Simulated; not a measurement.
Input for the program: U-B3LYP/cc-pVTZ on CH, 2S+1 = 2, a point of a bond scan (R = 0.899 Å).

Input:
```yaml
crystal:
  periodic: [false, false, false]
  atoms:
    - {symbol: C, position_ang: [-0.00000000, -0.00000000, -0.16050996]}
    - {symbol: H, position_ang: [0.00000000, 0.00000000, 0.73834582]}
basis:
  gaussian:
    orbitals: cc-pVTZ
hamiltonian:
  xc: {name: B3LYP}
magnetization: {spin_polarized: true, initial_magnetization: 1}
```

Output:

```
WARN dft: RAYON_NUM_THREADS=1 ignored (pool sized by the plan → 1); use --threads N
Functional definition: B3LYP
integrals: 0.00 GiB planned
224 factors; their error is unknown
mean field: 0.08 GiB planned
mean field evaluation 1: about -1045.7004 eV, gradient 1.2e1 eV
mean field evaluation 2: about -1046.1281 eV, gradient 7.7e0 eV
mean field evaluation 4: about -1046.4337 eV, gradient 8.1e-2 eV
mean field evaluation 8: about -1046.4312 eV, gradient 1.5e-3 eV
mean field evaluation 16: about -1046.4343 eV, gradient 1.2e-1 eV
mean field evaluation 32: about -1045.7004 eV, gradient 1.2e1 eV
mean field -1046.43537134 eV, -38.4557905974 hartree, gradient 2.0e-5 eV, S^2 0.838756; 4 other end points of the search recorded, 0 dependent functions left out
reference -1046.43551686 eV, -38.4557959452 hartree; 4, 3 occupied and 40, 41 virtual orbitals, 224 factors
Total energy: -1046.43551686 eV, -38.4557959452 hartree
```

Self-consistency was reached.

Cost: about 1.1 core-seconds (a rough figure).
